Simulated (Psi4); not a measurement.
**BCl2 (SMILES Cl[B]Cl): UTPSS/jun-cc-pVTZ (sweep point 8)**

Aim: the vertical ionisation energy of BCl2 at UTPSS/jun-cc-pVTZ (sweep point 8), from 2 runs. 

The results are computed with Psi4 1.11.

## (1) The system as given

BCl2 has 3 atoms, charge 0, and is taken as a doublet. As SMILES, `Cl[B]Cl`. Geometry: relaxed at PBE0-D4/def2-TZVP.

Bond lengths: Cl1–B2 1.720 Å, B2–Cl3 1.720 Å. Angles: Cl1–B2–Cl3 125.4°.

## (2) A single-point energy at UTPSS/jun-cc-pVTZ (sweep point 8)

bcl2.in reads:

```
memory 1600 mb

molecule system {
  0 2
  Cl     0.371500    -1.525600     0.030000
  B     -0.463900    -0.050300    -0.256900
  Cl     0.081500     1.511100     0.213700
  symmetry c1
}

set globals {
  basis jun-cc-pVTZ
  reference uks
  puream true
  scf_type pk
  dft_radial_points 99
  dft_spherical_points 590
  maxiter 150
}

e_tot, wfn = energy('tpss', return_wfn=True)
```

Run with:

```console
$ psi4 -i bcl2.in -o bcl2.out -n 1
```

bcl2.out:

```text
[...]
  Running in c1 symmetry.
[...]
  Nuclear repulsion =  102.359078461763858
[...]
  Multiplicity = 2
[...]
  Nalpha       = 20
  Nbeta        = 19
[...]
    Number of basis functions: 125
[...]
   @UKS iter   1:  -945.23374408121470    5.42046e-03   3.65214e-03 ADIIS/DIIS
[...]
   @UKS iter   8:  -945.34980581971502   -3.33219e-07   7.23541e-07 DIIS
[...]
   @S^2 Observed:                7.536947211E-01
[...]
    Orbital Energies [Eh]
    ---------------------
    Alpha Occupied:
       1A   -101.055133     2A   -101.055124     3A     -9.281909
       4A     -9.281899     5A     -7.059785     6A     -7.059775
       7A     -7.054774     8A     -7.054764     9A     -7.053074
      10A     -7.053063    11A     -6.710154    12A     -0.827343
      13A     -0.797688    14A     -0.483236    15A     -0.413922
      16A     -0.365527    17A     -0.364287    18A     -0.321573
      19A     -0.309453    20A     -0.197679
    Alpha Virtual:
      21A     -0.104586    22A     -0.006753    23A      0.010156
      24A      0.013772    25A      0.018621    26A      0.026715
[...]
  @UKS Final Energy:  -945.34980581971502
   => Energetics <=
    Nuclear Repulsion Energy =            102.3590784617638576
    One-Electron Energy =               -1506.8504204417536130
    Two-Electron Energy =                 519.7140891305754167
    DFT Exchange-Correlation Energy =     -60.5725529703006487
    Empirical Dispersion Energy =           0.0000000000000000
    VV10 Nonlocal Energy =                  0.0000000000000000
    Total Energy =                       -945.3498058197150158
[...]
 Multipole Moments:
 ------------------------------------------------------------------------------------
     Multipole            Electronic (a.u.)      Nuclear  (a.u.)        Total (a.u.)
 ------------------------------------------------------------------------------------
 L = 1.  Multiply by 2.5417464519 to convert [e a0] to [Debye]
 Dipole X            :         -0.3308188            0.4527417            0.1219229
 Dipole Y            :         -0.0182678            0.0248715            0.0066037
 Dipole Z            :         -0.0000000           -0.0000000           -0.0000000
 Magnitude           :                                                    0.1221016
[...]
```

It took 47 s on 1 thread of Intel Xeon Platinum 8488C (Sapphire Rapids), shared host; peak memory 0.97 GiB.

## (3) The singlet cation at the same level

bcl2.dat reads:

```
memory 1.6 GB

molecule system {
  1 1
  Cl     0.371500    -1.525600     0.030000
  B     -0.463900    -0.050300    -0.256900
  Cl     0.081500     1.511100     0.213700
  units angstrom
  symmetry c1
}

set {
  basis                jun-cc-pVTZ
  puream               true
  scf_type             pk
  dft_radial_points    99
  dft_spherical_points 590
}

e_tot, wfn = energy('tpss', return_wfn=True)
```

Run with:

```console
$ psi4 bcl2.dat bcl2.out -n 1
```

bcl2.out:

```text
[...]
  Running in c1 symmetry.
[...]
  Nuclear repulsion =  102.359078461763858
[...]
  Multiplicity = 1
[...]
  Nalpha       = 19
  Nbeta        = 19
[...]
    Number of basis functions: 125
[...]
   @RKS iter   1:  -944.99507407737406    2.44090e-01   2.30555e-03 DIIS/ADIIS
[...]
   @RKS iter   7:  -945.02869130119643   -6.04069e-07   7.21851e-07 DIIS
[...]
    Orbital Energies [Eh]
    ---------------------
    Doubly Occupied:
       1A   -101.329932     2A   -101.329930     3A     -9.552383
       4A     -9.552382     5A     -7.332040     6A     -7.332038
       7A     -7.324299     8A     -7.324297     9A     -7.323568
      10A     -7.323567    11A     -7.036732    12A     -1.082836
      13A     -1.052970    14A     -0.735541    15A     -0.671379
      16A     -0.611473    17A     -0.610347    18A     -0.564398
      19A     -0.553451
[...]
  @RKS Final Energy:  -945.02869130119643
   => Energetics <=
    Nuclear Repulsion Energy =            102.3590784617638576
    One-Electron Energy =               -1496.4921546909672543
    Two-Electron Energy =                 509.3211624204133159
    DFT Exchange-Correlation Energy =     -60.2167774924062655
    Empirical Dispersion Energy =           0.0000000000000000
    VV10 Nonlocal Energy =                  0.0000000000000000
    Total Energy =                       -945.0286913011964316
[...]
 Multipole Moments:
 ------------------------------------------------------------------------------------
     Multipole            Electronic (a.u.)      Nuclear  (a.u.)        Total (a.u.)
 ------------------------------------------------------------------------------------
 L = 1.  Multiply by 2.5417464519 to convert [e a0] to [Debye]
 Dipole X            :         -1.0479322            0.4527417           -0.5951905
 Dipole Y            :         -0.0577161            0.0248715           -0.0328446
 Dipole Z            :          0.0000000           -0.0000000            0.0000000
 Magnitude           :                                                    0.5960961
[...]
```

Wall time 33 s (1 thread of Intel Xeon Platinum 8488C (Sapphire Rapids), shared host); peak memory 0.97 GiB.

## (4) What came out

At UTPSS/jun-cc-pVTZ (sweep point 8):

```
                                          quantity          value
                        doublet BCl2: total energy  -945.34981 Eh
                       doublet BCl2: dipole moment         0.31 D
  doublet BCl2: HOMO energy (highest over α and β)       -5.38 eV
   doublet BCl2: LUMO energy (lowest over α and β)       -2.96 eV
                                doublet BCl2: ⟨S²⟩          0.754
                      singlet cation: total energy  -945.02869 Eh
                       singlet cation: HOMO energy      -15.06 eV
                       singlet cation: LUMO energy      -11.79 eV
                     singlet cation: HOMO–LUMO gap        3.27 eV
vertical ionisation energy (to the singlet cation)       8.738 eV
```

In words: The vertical ionisation energy comes to 8.74 eV (202 kcal/mol). Only the singlet of the ionised species was computed; a triplet could lie lower.
